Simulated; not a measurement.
# Which method gave which barrier?

Saddle point of CH$_{6}$N$_{2}$O, closed shell (CH₄N₂ ([NH][CH][NH2]) + H₂O → CH₄N₂ ([NH][CH][NH2]) + H₂O; bonds formed: H1–O7, N5–H6; bonds broken: H1–N2, H6–O7), PBE0-D4/def2-TZVP structure:

```
atom    x (Å)    y (Å)    z (Å)
  H1  -0.1109  -1.1401   0.2984
  N2   0.9654  -0.6949   0.0813
  C3   0.8283   0.5508  -0.2983
  H4   1.7042   1.1495  -0.5508
  N5  -0.3716   1.0700  -0.3719
  H6  -1.1574   0.2415  -0.0563
  O7  -1.4364  -1.0135   0.2904
  H8   1.8890  -1.0863   0.1259
  H9  -0.4666   2.0233  -0.6727
 H10  -1.8439  -1.1004   1.1542
```

Program: an electronic-structure code. Basis: def2-TZVPP, with def2-QZVPP for the basis limit. Cores are frozen in the correlated methods. Extrapolation: Hartree–Fock as exp(−7.88 √X), correlation as X^−2.97. Four methods, as single points on the PBE0-D4 structures, gave these electronic barriers from the start structure: 4.92, 15.69, 17.87, 31.26 kcal/mol.

Q: The methods were, in alphabetical order, HF, MP2, PBE0-D4, SPW92. Which gave which? (Judge from chemistry; the calculation decides.)

A: Computed: SPW92 4.92; PBE0-D4 15.69; MP2 17.87; HF 31.26 kcal/mol. For comparison, CCSD(T) at an estimated basis limit (MP2 extrapolated from triple and quadruple zeta, plus CCSD(T) − MP2 in triple zeta) gives 19.32 kcal/mol.

The T1 diagnostic stays at or below 0.016.

Labels in which every atom is bracketed show which atoms are joined, not bond orders.

For scale, one of the runs: CCSD(T)/def2-TZVPP, 208 basis functions, launched by `dft run in.yaml --threads 4 --pin off --events-out ev --progress --plain --max-ram 9574MiB`. Hardware: 4 CPU threads of an AMD EPYC 9R45, shared host. Wall time 15 s; peak host memory 3.1 GiB.
